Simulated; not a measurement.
System: body-centred tetragonal In. Method: r²SCAN (PAW).

Run with plane-wave cutoff 600 eV, 28×28×28 k mesh, Fermi–Dirac smearing of the program's default width, scalar-relativistic PAW data made under PBE.

Computed at the level's own relaxed cell.

Hill averages of the elastic tensor: K = 41.8 GPa, G = 4.3 GPa. Volume 26.263 Å³/atom, mean atomic mass 114.818 u.

Problem. Work out the density, the sound velocities of a polycrystal and the elastic Debye temperature at this level.

Solution. ρ = 1.66054 × 114.818/26.263 = 7.260 g/cm³. v_l = √[(K + 4G/3)/ρ] = 2.559 km/s and v_t = √(G/ρ) = 0.770 km/s. The mean follows from 3/v_m³ = 1/v_l³ + 2/v_t³: v_m = 0.877 km/s. Θ_D = (ħ/k_B) v_m (6π²/V)^(1/3) = 76.38 K Å s/km × 0.877 × 1.3113 Å⁻¹ = 88 K, counting all atoms of the cell.
